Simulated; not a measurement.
A nudged elastic band was laid between two geometries of C₂H₃ClO (7 atoms, charge 0, multiplicity 1).

Level of theory: RKS PBE0-D4/def2-SVP.

* movable images: 5
* climbing image: yes
* spring: 5.0 eV/Å²
* optimiser: quadratic models (default)
* start path: through a guess of the saddle point
* force threshold: 0.05 eV/Å
* iteration limit: 60
* end points: relaxed

Initial state:

```xyz
7
Properties=species:S:1:pos:R:3
Cl -2.039 0.544 -0.034
C -0.394 0.140 -0.520
C 0.622 -0.137 0.488
O 0.029 -1.153 -0.311
H -0.157 0.592 -1.490
H 0.322 -0.130 1.542
H 1.678 0.076 0.280
```

Final state:

```xyz
7
Properties=species:S:1:pos:R:3
Cl -1.813 1.265 0.862
C -0.911 0.514 -0.371
C 0.267 -0.164 0.180
O 0.913 -0.997 -0.716
H 0.620 -0.734 -1.599
H 0.102 -0.689 1.141
H 0.884 0.737 0.457
```

**Question.** What changes between the two ends?

**Answer.** Bonds broken: C2–O4, C2–H5. Bonds formed: O4–H5.

**Question.** Give the energies along the band, and the barrier.

**Answer.** The run converged. The highest image is number 3 of 0 to 6, 3.06 eV above the first end and 0.65 eV above the last; the last end lies 2.41 eV above the first. Neighbouring images differ by up to 1.6 eV, so the band resolves the path poorly. A vibrational analysis at the climbing image gives one clearly imaginary mode, 1263i cm⁻¹: a first-order saddle point. The orbitals stay closed-shell, which can raise the energy where a bond breaks towards radicals; this wasn't checked here.

| image | path coordinate (Å) | energy (eV) | C2–O4 (Å) | C2–H5 (Å) | O4–H5 (Å) |
| --- | --- | --- | --- | --- | --- |
| 0 | 0.00 | 0.00 | 1.38 | 1.10 | 2.11 |
| 1 | 0.42 | 0.46 | 1.42 | 1.08 | 1.88 |
| 2 | 0.83 | 2.03 | 1.62 | 1.12 | 1.54 |
| 3 | 1.25 | 3.06 | 1.80 | 1.36 | 1.15 |
| 4 | 1.94 | 2.68 | 2.12 | 2.08 | 0.97 |
| 5 | 2.64 | 2.59 | 2.30 | 2.20 | 0.97 |
| 6 | 3.33 | 2.41 | 2.39 | 2.33 | 0.97 |

**Question.** What is the geometry of the highest image?

**Answer.** 
```xyz
7
Properties=species:S:1:pos:R:3
Cl -2.042 0.672 0.204
C -0.442 0.665 -0.428
C 0.549 -0.066 0.401
O 0.214 -1.007 -0.606
H -0.032 -0.208 -1.391
H 0.223 -0.409 1.392
H 1.591 0.286 0.382
```

The band took 14 iterations and roughly 3 core-minutes.

Run time: 3 min on 1 thread of Arm Neoverse V1 (shared host), peak memory 0.14 GiB.
